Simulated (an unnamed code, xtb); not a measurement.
**Isomers of C5H5Cl in order of energy**

4 gas-phase structures of C5H5Cl, from a drawn sample of its isomers (lower ones may exist). Each was relaxed with GFN2-xTB:

A. `ClC1=CCC=C1`, a singlet
B. `ClC1=CC=CC1`, a singlet
C. `C#C/C(C)=C/Cl`, a singlet
D. `C=C(Cl)C#CC`, a singlet

Estimate their order in r2SCAN-D4/def2-SVP energy at these geometries, lowest first.

Calculated order at r2SCAN-D4/def2-SVP: B (0.000), A (0.009), D (1.435), C (1.531) eV. Less than 1 kcal/mol parts B and A, so the order within that pair means little.

Energies above the lowest of each column, in eV; the last columns are at B3LYP-D3(BJ)/def2-SVP geometries and were run for some of them only (a dash: not run or not comparable):

| structure | GFN2-xTB | HF/STO-3G | r2SCAN-D4/def2-SVP | B3LYP-D3(BJ)/def2-SVP | CCSD(T)/def2-SVP + ΔMP2/def2-TZVPP |
| --- | --- | --- | --- | --- | --- |
| B | 0.000 | 0.000 | 0.000 | 0.000 | 0.003 |
| A | 0.016 | 0.001 | 0.009 | 0.007 | 0.000 |
| D | 1.350 | 1.705 | 1.435 | 1.292 | 1.291 |
| C | 1.532 | 1.873 | 1.531 | – | – |

CCSD(T)/def2-SVP + ΔMP2/def2-TZVPP has A and B within 1 kcal/mol of each other at the bottom, and every level picks one of them. CCSD(T)/def2-SVP + ΔMP2/def2-TZVPP orders those it was run on as A (0.000), B (0.003), D (1.291) eV. Less than 1 kcal/mol parts A and B, so the order within that pair means little. Frequencies (GFN2-xTB) were run for A, B, D alone. ΔMP2 is the change of the MP2 energy from the smaller to the larger basis.

Over these structures GFN2-xTB departs from r2SCAN-D4/def2-SVP by 0.033 eV on average once a common shift is removed. The r2SCAN-D4/def2-SVP energy: about 1.8 s on a shared host (unnamed code, xtb 6.7.1).

Hardware for the timed runs behind this: 2 threads of Intel Xeon at 2.7 GHz. The machines were shared, and the unnamed code was a development build.
